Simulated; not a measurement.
System: 1T (CdI2-type) ZrSe₂. Method: r²SCAN+rVV10 (PAW).

Numerical settings: plane-wave cutoff 560 eV, 12×12×6 k mesh (along the axes of the cell as run), Fermi–Dirac smearing 0.01 eV, scalar-relativistic PAW data made under PBE.

Energies at three volumes about the minimum:

```json
[
 {"V (Å³/atom)": "25.104", "E − E_lowest (meV/atom)": "0.99"},
 {"V (Å³/atom)": "25.617", "E − E_lowest (meV/atom)": "0.00"},
 {"V (Å³/atom)": "26.129", "E − E_lowest (meV/atom)": "0.85"}
]
```

Problem. Fit a parabola by hand: where is the minimum, and what is the bulk modulus?

Solution. Slopes: (0.00 − 0.99)/(25.617 − 25.104) = -1.930 and (0.85 − 0.00)/(26.129 − 25.617) = 1.660 meV/Å³. Curvature E″ = 2 × (1.660 − (-1.930))/(26.129 − 25.104) = 7.005 meV/Å⁶. From the middle of the first interval, the slope vanishes at V0 = 25.3605 − (-1.930)/7.005 = 25.636 Å³/atom. B = V0 E″ = 25.636 × 7.005 meV/Å³ × 0.1602 GPa per meV/Å³ = 28.8 GPa. The full Birch–Murnaghan fit to all volumes gives V0 = 25.616 Å³/atom and B0 = 28.5 GPa.

Shape and atoms are relaxed at each volume.

Note: the bulk modulus comes from volumes at which shape and atoms were relaxed.

The program is a quantum-chemistry and plane-wave code.
